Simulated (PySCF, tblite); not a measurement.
# C3H4O2: Lewis adducts, NMR shifts

Aim: compute the Lewis adducts, NMR shifts of C3H4O2 (`O=C1CCO1`).

Computed with tblite 0.8.0 and PySCF 2.14.0 and routines of our own; the level stands in each step. Atoms count from 0.

## 1. The starting structure

9 atoms, charge 0, multiplicity 1; geometry from: start built from the parent or by distance geometry.

## 2. Geometry optimisation with GFN2-xTB

What the job is given:

```
{"job": {"kind": "relax", "xc": "GFN2-xTB", "basis": "xTB"}, "charge": 0, "multiplicity": 1}
O      2.355900    -0.340100    -0.267000
C      1.126500    -0.289200    -0.167500
C      0.071800     0.758700     0.095700
C     -0.881600    -0.421800     0.006200
O      0.245700    -1.328000    -0.180500
H      0.111300     1.260800     1.053000
H     -0.044000     1.495100    -0.729800
H     -1.561100    -0.441000    -0.813700
H     -1.397400    -0.682600     0.953300
```

On the command line:

```bash
> OMP_NUM_THREADS=1 python redox_run.py task.json out
```

One launch serves the whole session: the jobs run in the order shown.

What it wrote:

```text
step      E/eV     max force
  0    -450.88036    3.611
  1    -450.87688    5.970
  2    -451.01175    0.913
  3    -451.01838    0.302
  4    -451.02102    0.241
  5    -451.02272    0.204
  6    -451.02405    0.119
  7    -451.02478    0.098
  8    -451.02527    0.089
  9    -451.02546    0.043
 10    -451.02553    0.020
 11    -451.02556    0.019
 12    -451.02558    0.018
 13    -451.02560    0.011
 14    -451.02560    0.004
```

Relaxation path: (the energy doesn't fall at every step)

```csv
step,energy from step 0 (eV),largest force (eV/Å)
0,0.0000,3.6114
1,0.0035,5.9696
2,-0.1314,0.9126
3,-0.1380,0.3018
4,-0.1407,0.2413
5,-0.1424,0.2045
6,-0.1437,0.1191
7,-0.1444,0.0979
8,-0.1449,0.0891
9,-0.1451,0.0435
10,-0.1452,0.0197
11,-0.1452,0.0188
12,-0.1452,0.0182
13,-0.1452,0.0114
14,-0.1452,0.0042
```

Distances of close pairs at the start and the end, largest changes first:

```csv
bond,before (Å),after (Å),change (Å)
O0–C1,1.234,1.186,-0.048
C2–H6,1.112,1.086,-0.026
C3–H7,1.065,1.090,+0.025
C3–H8,1.110,1.090,-0.019
C3–O4,1.458,1.439,-0.019
C2–C3,1.520,1.533,+0.013
C1–C2,1.510,1.519,+0.009
C2–H5,1.082,1.086,+0.005
```

The final coordinates are the input of the step that follows.

## 3. Harmonic vibrations with GFN2-xTB

What the job is given:

```
{"job": {"kind": "ir", "xc": "GFN2-xTB", "basis": "xTB"}, "charge": 0, "multiplicity": 1}
O      2.311945    -0.322230    -0.265520
C      1.131703    -0.296242    -0.149749
C      0.071133     0.765928     0.085444
C     -0.877992    -0.435949     0.022069
O      0.238890    -1.317769    -0.194967
H      0.140987     1.273233     1.043594
H     -0.023740     1.496067    -0.713388
H     -1.565800    -0.463407    -0.823582
H     -1.400003    -0.687644     0.945741
```

What it wrote:

```text
mode    cm-1     km/mol
  1     186.8      0.05
  2     497.1      8.41
  3     498.4     10.45
  4     739.8      0.97
  5     789.2     13.39
  6     938.9     11.82
  7     983.1     21.96
  8    1027.3     67.48
  9    1057.7     56.11
 10    1089.2    208.51
 11    1103.0      3.52
 12    1128.0      0.03
 13    1186.9     22.15
 14    1249.4     23.97
 15    1413.7     15.30
 16    1462.7      0.17
 17    1897.5    690.67
 18    2983.3     15.55
 19    2993.5     20.52
 20    3038.2      6.04
 21    3038.5      5.18
ZPE 175.265  H(298)-E 189.065  G(298)-E 104.088 kJ/mol  S 285.01 J/(mol K)
```

Which atoms move in the most intense modes:

| cm⁻¹ | km/mol | atoms |
| --- | --- | --- |
| 983 | 22.0 | H6 25 %, H5 25 %, C1 24 %, C2 13 % |
| 1027 | 67.5 | O4 46 %, C3 41 % |
| 1058 | 56.1 | C2 37 %, C1 16 %, C3 16 % |
| 1089 | 208.5 | O4 39 %, C1 36 % |
| 1187 | 22.1 | C2 39 %, H6 26 %, H5 26 % |
| 1249 | 24.0 | H7 30 %, H8 30 %, C3 28 % |
| 1898 | 690.7 | C1 65 %, O0 34 % |
| 2994 | 20.5 | H7 49 %, H8 47 % |

## 4. Relaxing the molecule at PBE0-D3(BJ)/ma-def2-SVP

Settings changed since step 3:

```diff
@@ -1,2 +1,2 @@
-{"job": {"kind": "ir", "xc": "GFN2-xTB", "basis": "xTB"}, "charge": 0, "multiplicity": 1}
+{"job": {"xc": "PBE0", "basis": "ma-def2-SVP", "d3": "d3bj", "grid": 1, "kind": "geom"}, "charge": 0, "multiplicity": 1}
 O      2.311945    -0.322230    -0.265520
```

What it wrote:

```text
step   0  E = -266.67840659  max force = 0.009922
step   1  E = -266.67888552  max force = 0.003465
step   2  E = -266.67890507  max force = 0.000427
step   3  E = -266.67890522  max force = 0.000058
optimisation converged
```

Wall time 12 s (1 thread of Arm Neoverse V2, shared host).

The steps of the relaxation:

| step | energy from step 0 (eV) | largest force component (eV/Å) |
| --- | --- | --- |
| 0 | 0.0000 | 0.5102 |
| 1 | -0.0130 | 0.1782 |
| 2 | -0.0136 | 0.0220 |
| 3 | -0.0136 | 0.0030 |

Close pairs (by a distance rule), those that changed most:

```
 bond  before (Å)  after (Å)  change (Å)
C2–H6       1.086      1.098      +0.012
C2–H5       1.086      1.098      +0.012
C3–O4       1.439      1.450      +0.010
C3–H7       1.090      1.099      +0.008
C3–H8       1.090      1.099      +0.008
C2–C3       1.533      1.528      -0.004
C1–O4       1.357      1.360      +0.003
C1–C2       1.519      1.521      +0.001
```

The final coordinates are the input of the step that follows.

```csv
at the end point,value
point group (found at 0.08 Å tolerance),Cs
"rotational constants (GHz, main isotopes)","12.567, 5.293, 3.913"
dipole moment (D),4.47
```

## 5. Harmonic vibrations (C3H4O2): PBE0-D3(BJ)/ma-def2-SVP

What the job is given:

```
{"job": {"xc": "PBE0", "basis": "ma-def2-SVP", "d3": "d3bj", "grid": 2, "kind": "hessian"}, "charge": 0, "multiplicity": 1}
O      2.312301    -0.340154    -0.263731
C      1.132519    -0.292511    -0.147165
C      0.065766     0.766593     0.081713
C     -0.880463    -0.432392     0.023467
O      0.244216    -1.322126    -0.189189
H      0.151436     1.284186     1.046755
H     -0.014154     1.502282    -0.730027
H     -1.571969    -0.467747    -0.829741
H     -1.406537    -0.685072     0.954454
```

What it wrote:

```text
coarse grid: 7912 points
cycle   1  E = -266.4943856930  dE =  8.962e-01  |g| = 8.211e-01  |ddm| = 3.373e+00
cycle   2  E = -266.1363144929  dE =  3.581e-01  |g| = 1.603e+00  |ddm| = 2.501e+00
cycle   3  E = -266.6180206923  dE = -4.817e-01  |g| = 2.209e-01  |ddm| = 1.749e+00
cycle   4  E = -266.6266548169  dE = -8.634e-03  |g| = 8.714e-02  |ddm| = 2.774e-01
cycle   5  E = -266.6279620387  dE = -1.307e-03  |g| = 2.038e-02  |ddm| = 8.010e-02
cycle   6  E = -266.6280590460  dE = -9.701e-05  |g| = 4.110e-03  |ddm| = 2.429e-02
cycle   7  E = -266.6280625075  dE = -3.461e-06  |g| = 7.626e-04  |ddm| = 5.629e-03
final grid: 77528 points
cycle   8  E = -266.6789073159  dE = -1.275e-06  |g| = 1.255e-02  |ddm| = 3.952e-02
cycle   9  E = -266.6788482082  dE =  5.911e-05  |g| = 2.167e-02  |ddm| = 2.956e-02
cycle  10  E = -266.6789369741  dE = -8.877e-05  |g| = 1.816e-03  |ddm| = 1.966e-02
cycle  11  E = -266.6789375882  dE = -6.141e-07  |g| = 3.274e-04  |ddm| = 1.744e-03
cycle  12  E = -266.6789376078  dE = -1.962e-08  |g| = 1.011e-04  |ddm| = 4.262e-04
cycle  13  E = -266.6789376101  dE = -2.315e-09  |g| = 1.257e-05  |ddm| = 1.293e-04
cycle  14  E = -266.6789376102  dE = -3.467e-11  |g| = 4.520e-06  |ddm| = 2.616e-05
converged SCF energy = -266.6789376102

mode    cm-1
  1     185.5
  2     508.1
  3     518.9
  4     771.7
  5     799.1
  6     920.6
  7    1003.9
  8    1046.8
  9    1056.1
 10    1150.8
 11    1165.0
 12    1190.2
 13    1222.5
 14    1358.9
 15    1424.8
 16    1502.9
 17    1980.1
 18    3107.1
 19    3121.0
 20    3179.2
 21    3194.8
ZPE 181.880  H(298)-E 195.519  G(298)-E 110.744 kJ/mol  S 284.34 J/(mol K)
```

Wall time 2.1 min (1 thread of Arm Neoverse V2, shared host); peak memory 1.6 GiB.

Zero-point energy 181.88 kJ/mol (xTB gave 175.26).

## 6. Single point (C₃H₄O₂): wB97X-D3(BJ)/ma-def2-TZVP

Geometry: PBE0-D3(BJ)/ma-def2-SVP.

Settings changed since step 5:

```diff
@@ -1,2 +1,2 @@
-{"job": {"xc": "PBE0", "basis": "ma-def2-SVP", "d3": "d3bj", "grid": 2, "kind": "hessian"}, "charge": 0, "multiplicity": 1}
+{"job": {"kind": "sp", "xc": "wB97X", "basis": "ma-def2-TZVP", "d3": "d3bj", "grid": 2}, "charge": 0, "multiplicity": 1}
 O      2.312301    -0.340154    -0.263731
```

What it wrote:

```text
coarse grid: 7912 points
cycle   1  E = -267.1706395811  dE =  1.124e+00  |g| = 9.517e-01  |ddm| = 2.232e+00
cycle   2  E = -267.0699588651  dE =  1.007e-01  |g| = 1.291e+00  |ddm| = 1.287e+00
cycle   3  E = -267.3457220590  dE = -2.758e-01  |g| = 9.823e-02  |ddm| = 6.868e-01
cycle   4  E = -267.3467957305  dE = -1.074e-03  |g| = 6.979e-02  |ddm| = 8.986e-02
cycle   5  E = -267.3476218582  dE = -8.261e-04  |g| = 9.055e-03  |ddm| = 4.065e-02
cycle   6  E = -267.3476500418  dE = -2.818e-05  |g| = 3.669e-03  |ddm| = 1.374e-02
cycle   7  E = -267.3476547706  dE = -4.729e-06  |g| = 1.003e-03  |ddm| = 5.046e-03
final grid: 77528 points
cycle   8  E = -267.3449856616  dE = -3.953e-05  |g| = 6.852e-03  |ddm| = 3.892e-02
cycle   9  E = -267.3449832571  dE =  2.405e-06  |g| = 7.876e-03  |ddm| = 6.984e-03
cycle  10  E = -267.3449930773  dE = -9.820e-06  |g| = 3.609e-04  |ddm| = 3.908e-03
cycle  11  E = -267.3449930997  dE = -2.241e-08  |g| = 2.538e-04  |ddm| = 3.779e-04
cycle  12  E = -267.3449931111  dE = -1.144e-08  |g| = 6.839e-05  |ddm| = 1.854e-04
cycle  13  E = -267.3449931122  dE = -1.105e-09  |g| = 2.812e-05  |ddm| = 6.310e-05
converged SCF energy = -267.3449931122
```

Run time: 7.4 s. Hardware: 1 thread of Arm Neoverse V2, shared host; peak memory 0.83 GiB.

## 7. Relaxing the molecule with GFN2-xTB

This step treats C3H5O2−, `[O-][C@H]1CCO1`.

What the job is given:

```
{"job": {"kind": "relax", "xc": "GFN2-xTB", "basis": "xTB"}, "charge": -1, "multiplicity": 1}
O      2.328500    -0.346300    -0.269000
C      1.121800    -0.283900    -0.170200
C      0.083200     0.759000     0.084900
C     -0.883000    -0.417800     0.002900
O      0.241000    -1.326000    -0.177900
H      0.140400     1.282500     1.038000
H     -0.013700     1.508100    -0.741000
H     -1.560500    -0.458700    -0.824700
H     -1.397500    -0.691900     0.953200
H      1.167800    -0.409900     0.953700
```

What it wrote:

```text
step      E/eV     max force
  0    -466.32774    9.254
  1    -468.40329    5.746
  2    -469.16624    2.472
  3    -469.43251    1.533
  4    -469.56036    1.059
  5    -469.65408    0.789
  6    -469.70863    0.648
  7    -469.74628    0.565
  8    -469.77514    0.506
  9    -469.80188    0.433
 10    -469.82290    0.415
 11    -469.83852    0.413
 12    -469.85013    0.288
 13    -469.85581    0.200
 14    -469.85810    0.119
 15    -469.85964    0.098
 16    -469.86061    0.081
 17    -469.86111    0.074
 18    -469.86145    0.052
 19    -469.86174    0.058
 20    -469.86197    0.050
 21    -469.86215    0.033
 22    -469.86231    0.028
 23    -469.86243    0.035
 24    -469.86253    0.035
 25    -469.86264    0.030
 26    -469.86283    0.042
 27    -469.86311    0.058
 28    -469.86346    0.069
 29    -469.86381    0.069
 30    -469.86415    0.062
 31    -469.86452    0.053
 32    -469.86490    0.060
 33    -469.86521    0.043
 34    -469.86540    0.032
 35    -469.86551    0.029
 36    -469.86561    0.037
 37    -469.86573    0.035
 38    -469.86582    0.020
 39    -469.86586    0.017
 40    -469.86588    0.013
 41    -469.86590    0.010
 42    -469.86591    0.005
```

Relaxation path: (not every step is listed)

```
step  energy from step 0 (eV)  largest force (eV/Å)
   0                   0.0000                9.2543
   1                  -2.0756                5.7463
   2                  -2.8385                2.4721
   3                  -3.1048                1.5330
   4                  -3.2326                1.0586
   5                  -3.3263                0.7887
   6                  -3.3809                0.6484
   7                  -3.4185                0.5653
   8                  -3.4474                0.5056
  10                  -3.4952                0.4148
  12                  -3.5224                0.2879
  14                  -3.5304                0.1191
  16                  -3.5329                0.0806
  18                  -3.5337                0.0524
  20                  -3.5342                0.0497
  22                  -3.5346                0.0284
  24                  -3.5348                0.0348
  26                  -3.5351                0.0419
  28                  -3.5357                0.0687
  30                  -3.5364                0.0618
  32                  -3.5372                0.0601
  34                  -3.5377                0.0318
  36                  -3.5379                0.0375
  37                  -3.5380                0.0349
  38                  -3.5381                0.0200
  39                  -3.5381                0.0167
  40                  -3.5381                0.0125
  41                  -3.5382                0.0103
  42                  -3.5382                0.0055
```

Distances of close pairs at the start and the end, largest changes first:

```
 bond  before (Å)  after (Å)  change (Å)
C1–O4       1.364      1.609      +0.245
C1–C2       1.494      1.588      +0.094
C3–O4       1.456      1.396      -0.060
C3–H7       1.070      1.106      +0.035
O0–C1       1.212      1.247      +0.035
C2–H6       1.119      1.089      -0.030
C2–C3       1.525      1.517      -0.007
C3–H8       1.115      1.110      -0.005
```

The end geometry stands in the next job.

## 8. Vibrational analysis with GFN2-xTB

What the job is given:

```
{"job": {"kind": "ir", "xc": "GFN2-xTB", "basis": "xTB"}, "charge": -1, "multiplicity": 1}
O      2.227788    -0.205633    -0.627224
C      1.249381    -0.296872     0.141205
C      0.059356     0.753811     0.114553
C     -0.878419    -0.430188    -0.030613
O      0.119784    -1.392848    -0.194986
H     -0.060721     1.368634     1.009364
H      0.108411     1.385040    -0.771420
H     -1.568286    -0.389926    -0.893737
H     -1.490725    -0.624343     0.874329
H      1.461428    -0.552526     1.228454
```

What it wrote:

```text
mode    cm-1     km/mol
  1     107.0      0.52
  2     365.5     68.00
  3     481.6     30.25
  4     593.5    291.13
  5     680.7      4.21
  6     819.7     39.90
  7     840.9     27.87
  8    1011.1     61.92
  9    1053.1      2.74
 10    1078.5     75.69
 11    1146.7      8.88
 12    1178.1     16.69
 13    1180.4     34.33
 14    1193.0      7.62
 15    1288.5     39.36
 16    1368.6     17.91
 17    1464.6      2.59
 18    1508.5    314.38
 19    1525.8    452.65
 20    2353.6    467.13
 21    2700.1    213.23
 22    2784.3    200.52
 23    2931.6    153.65
 24    2991.2     86.56
ZPE 195.270  H(298)-E 210.254  G(298)-E 122.628 kJ/mol  S 293.90 J/(mol K)
```

Which atoms move in the most intense modes:

| cm⁻¹ | km/mol | atoms |
| --- | --- | --- |
| 594 | 291.1 | C1 60 %, O4 16 %, O0 15 % |
| 1508 | 314.4 | H7 34 %, H8 33 %, C1 16 % |
| 1526 | 452.6 | C1 45 %, O0 24 %, H8 11 % |
| 2354 | 467.1 | H9 95 % |
| 2700 | 213.2 | H8 71 %, H7 21 % |
| 2784 | 200.5 | H7 73 %, H8 23 % |
| 2932 | 153.7 | H5 93 % |
| 2991 | 86.6 | H6 93 % |

## 9. Relaxing the molecule at PBE0-D3(BJ)/ma-def2-SVP

This step treats C₃H₅O₂−, `[O-][C@H]1CCO1`.

Settings changed since step 8:

```diff
@@ -1,2 +1,2 @@
-{"job": {"kind": "ir", "xc": "GFN2-xTB", "basis": "xTB"}, "charge": -1, "multiplicity": 1}
+{"job": {"xc": "PBE0", "basis": "ma-def2-SVP", "d3": "d3bj", "grid": 1, "kind": "geom"}, "charge": -1, "multiplicity": 1}
 O      2.227788    -0.205633    -0.627224
```

What it wrote:

```text
step   0  E = -267.27379614  max force = 0.012560
step   1  E = -267.27485215  max force = 0.003350
step   2  E = -267.27498452  max force = 0.001463
step   3  E = -267.27471643  max force = 0.002037
step   4  E = -267.27501570  max force = 0.001066
step   5  E = -267.27504196  max force = 0.000623
step   6  E = -267.27504327  max force = 0.000250
optimisation converged
```

Wall time 25 s (1 thread of Arm Neoverse V2, shared host).

The steps of the relaxation: (the energy doesn't fall at every step)

```
step  energy from step 0 (eV)  largest force component (eV/Å)
   0                   0.0000                          0.6459
   1                  -0.0287                          0.1723
   2                  -0.0323                          0.0752
   3                  -0.0250                          0.1047
   4                  -0.0332                          0.0548
   5                  -0.0339                          0.0320
   6                  -0.0339                          0.0129
```

Distances of close pairs at the start and the end, largest changes first:

| bond | before (Å) | after (Å) | change (Å) |
| --- | --- | --- | --- |
| C1–O4 | 1.609 | 1.647 | +0.038 |
| C1–C2 | 1.588 | 1.565 | -0.023 |
| C2–H5 | 1.092 | 1.106 | +0.013 |
| C2–H6 | 1.089 | 1.101 | +0.012 |
| C3–H8 | 1.110 | 1.119 | +0.010 |
| O0–C1 | 1.247 | 1.256 | +0.009 |
| C3–H7 | 1.106 | 1.113 | +0.007 |
| C2–C3 | 1.517 | 1.522 | +0.004 |

The end geometry stands in the next job.

```csv
at the end point,value
point group (found at 0.08 Å tolerance),C1
"rotational constants (GHz, main isotopes)","10.973, 4.851, 3.751"
```

## 10. Harmonic vibrations (C3H5O2−): PBE0-D3(BJ)/ma-def2-SVP

What the job is given:

```
{"job": {"xc": "PBE0", "basis": "ma-def2-SVP", "d3": "d3bj", "grid": 2, "kind": "hessian"}, "charge": -1, "multiplicity": 1}
O      2.311638    -0.011257    -0.447489
C      1.255573    -0.197592     0.206993
C      0.009194     0.739434     0.078243
C     -0.847469    -0.510597    -0.058151
O      0.222140    -1.367561    -0.318566
H     -0.180472     1.426944     0.923003
H      0.092472     1.309300    -0.860539
H     -1.612083    -0.501806    -0.866596
H     -1.394679    -0.754735     0.887290
H      1.365582    -0.524253     1.289249
```

What it wrote:

```text
coarse grid: 8536 points
cycle   1  E = -267.0094500331  dE =  6.339e-01  |g| = 9.924e-01  |ddm| = 3.342e+00
cycle   2  E = -264.2700251219  dE =  2.739e+00  |g| = 3.020e+00  |ddm| = 1.396e+02
cycle   3  E = -267.1415951851  dE = -2.872e+00  |g| = 5.804e-01  |ddm| = 1.392e+02
cycle   4  E = -267.2121371069  dE = -7.054e-02  |g| = 2.517e-01  |ddm| = 1.179e+00
cycle   5  E = -267.2223979869  dE = -1.026e-02  |g| = 1.076e-01  |ddm| = 5.810e-01
cycle   6  E = -267.2246895337  dE = -2.292e-03  |g| = 2.237e-02  |ddm| = 1.950e-01
cycle   7  E = -267.2247953729  dE = -1.058e-04  |g| = 3.446e-03  |ddm| = 4.027e-02
cycle   8  E = -267.2247979622  dE = -2.589e-06  |g| = 1.540e-03  |ddm| = 1.085e-02
final grid: 82904 points
cycle   9  E = -267.2750084097  dE = -2.611e-06  |g| = 1.302e-02  |ddm| = 4.281e-02
cycle  10  E = -267.2749444293  dE =  6.398e-05  |g| = 2.233e-02  |ddm| = 4.391e-02
cycle  11  E = -267.2750415088  dE = -9.708e-05  |g| = 1.418e-03  |ddm| = 3.378e-02
cycle  12  E = -267.2750419694  dE = -4.607e-07  |g| = 2.318e-04  |ddm| = 3.773e-03
cycle  13  E = -267.2750419741  dE = -4.669e-09  |g| = 1.785e-04  |ddm| = 6.370e-04
cycle  14  E = -267.2750419806  dE = -6.505e-09  |g| = 1.519e-05  |ddm| = 2.980e-04
cycle  15  E = -267.2750419807  dE = -5.463e-11  |g| = 4.672e-06  |ddm| = 4.431e-05
converged SCF energy = -267.2750419807

mode    cm-1
  1     134.1
  2     266.5
  3     496.4
  4     594.1
  5     652.0
  6     800.6
  7     875.1
  8     988.6
  9    1081.2
 10    1090.9
 11    1168.1
 12    1179.3
 13    1192.4
 14    1209.3
 15    1330.4
 16    1356.7
 17    1435.3
 18    1494.5
 19    1572.1
 20    2680.1
 21    2870.0
 22    2947.3
 23    3035.6
 24    3122.2
ZPE 200.810  H(298)-E 215.956  G(298)-E 128.038 kJ/mol  S 294.88 J/(mol K)
```

It took 2.7 min on 1 thread of Arm Neoverse V2, shared host; peak memory 1.6 GiB.

Zero-point energy 200.81 kJ/mol (xTB gave 195.27).

## 11. Single point (C3H5O2−): wB97X-D3(BJ)/ma-def2-TZVP

Geometry: PBE0-D3(BJ)/ma-def2-SVP.

Settings changed since step 10:

```diff
@@ -1,2 +1,2 @@
-{"job": {"xc": "PBE0", "basis": "ma-def2-SVP", "d3": "d3bj", "grid": 2, "kind": "hessian"}, "charge": -1, "multiplicity": 1}
+{"job": {"kind": "sp", "xc": "wB97X", "basis": "ma-def2-TZVP", "d3": "d3bj", "grid": 2}, "charge": -1, "multiplicity": 1}
 O      2.311638    -0.011257    -0.447489
```

What it wrote:

```text
coarse grid: 8536 points
cycle   1  E = -267.7060894558  dE =  8.002e-01  |g| = 1.106e+00  |ddm| = 2.231e+00
cycle   2  E = -267.5365183822  dE =  1.696e-01  |g| = 1.525e+00  |ddm| = 5.533e+00
cycle   3  E = -267.9480280801  dE = -4.115e-01  |g| = 7.539e-02  |ddm| = 4.570e+00
cycle   4  E = -267.9487288620  dE = -7.008e-04  |g| = 6.208e-02  |ddm| = 1.977e-01
cycle   5  E = -267.9494114746  dE = -6.826e-04  |g| = 1.479e-02  |ddm| = 8.828e-02
cycle   6  E = -267.9494562569  dE = -4.478e-05  |g| = 4.699e-03  |ddm| = 4.622e-02
cycle   7  E = -267.9494625396  dE = -6.283e-06  |g| = 7.260e-04  |ddm| = 1.886e-02
final grid: 82904 points
cycle   8  E = -267.9460264739  dE = -4.222e-05  |g| = 6.016e-03  |ddm| = 4.261e-02
cycle   9  E = -267.9460243888  dE =  2.085e-06  |g| = 6.994e-03  |ddm| = 8.061e-03
cycle  10  E = -267.9460322962  dE = -7.907e-06  |g| = 3.751e-04  |ddm| = 5.152e-03
cycle  11  E = -267.9460323395  dE = -4.330e-08  |g| = 1.533e-04  |ddm| = 1.248e-03
cycle  12  E = -267.9460323466  dE = -7.111e-09  |g| = 5.401e-05  |ddm| = 4.294e-04
converged SCF energy = -267.9460323466
```

Run time: 7.8 s. Hardware: 1 thread of Arm Neoverse V2, shared host; peak memory 0.89 GiB.

## 12. Single point (C₃H₅O₂−): wB97X-D3(BJ)/ma-def2-TZVP in dichloromethane

Geometry: PBE0-D3(BJ)/ma-def2-SVP.

Settings changed since step 11:

```diff
@@ -1,2 +1,2 @@
-{"job": {"kind": "sp", "xc": "wB97X", "basis": "ma-def2-TZVP", "d3": "d3bj", "grid": 2}, "charge": -1, "multiplicity": 1}
+{"job": {"kind": "sp", "xc": "wB97X", "basis": "ma-def2-TZVP", "d3": "d3bj", "grid": 2, "solvent": "dichloromethane"}, "charge": -1, "multiplicity": 1}
 O      2.311638    -0.011257    -0.447489
```

What it wrote:

```text
final grid: 82904 points
cycle   1  E = -268.0382182865  dE = -3.440e-03  |g| = 4.501e-02  |ddm| = 6.662e-01
cycle   2  E = -268.0385146457  dE = -2.964e-04  |g| = 4.558e-02  |ddm| = 2.082e-01
cycle   3  E = -268.0388688252  dE = -3.542e-04  |g| = 6.485e-03  |ddm| = 4.713e-02
cycle   4  E = -268.0388970189  dE = -2.819e-05  |g| = 3.617e-03  |ddm| = 5.604e-02
cycle   5  E = -268.0389024246  dE = -5.406e-06  |g| = 6.691e-04  |ddm| = 1.861e-02
cycle   6  E = -268.0389027211  dE = -2.964e-07  |g| = 3.315e-04  |ddm| = 2.687e-03
cycle   7  E = -268.0389027604  dE = -3.935e-08  |g| = 1.757e-04  |ddm| = 1.078e-03
cycle   8  E = -268.0389027726  dE = -1.215e-08  |g| = 2.398e-05  |ddm| = 8.273e-04
cycle   9  E = -268.0389027732  dE = -6.563e-10  |g| = 9.468e-06  |ddm| = 2.233e-04
converged SCF energy = -268.0389027732
```

Run time: 8.8 s. Hardware: 1 thread of Arm Neoverse V2, shared host; peak memory 0.97 GiB.

[end of part 1 of 4]
